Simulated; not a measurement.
Cartesian coordinates in Å:
```
F 1.438 0.403 1.627
C 0.688 -0.249 0.710
F 0.988 -1.570 0.835
C -0.815 0.003 0.730
C -0.758 0.074 -0.814
C 0.779 0.227 -0.734
H -1.422 -0.773 1.194
H -1.034 0.969 1.186
H -1.304 0.890 -1.283
H -1.054 -0.866 -1.280
H 1.397 -0.376 -1.397
H 1.098 1.269 -0.773
```

Charge 0, multiplicity 1.

(1) List the r2SCAN/def2-TZVPP orbital energies in eV (the Gaussian-basis code of the program). (Best estimate.)

## Answers

(1) The program gave: Occupied: -666.38, -666.36, -277.30, -273.49, -273.37, -273.37, -32.92, -31.32, -22.64, -17.94, -17.29, -15.06, -14.10, -13.39, -12.49, -12.02, -11.08, -10.81, -9.69, -9.68, -8.78, -8.78, -8.59, -7.61. Lowest empty: 1.09, 1.41, 1.82, 2.33, 3.36, 3.65, 3.89, 3.98.
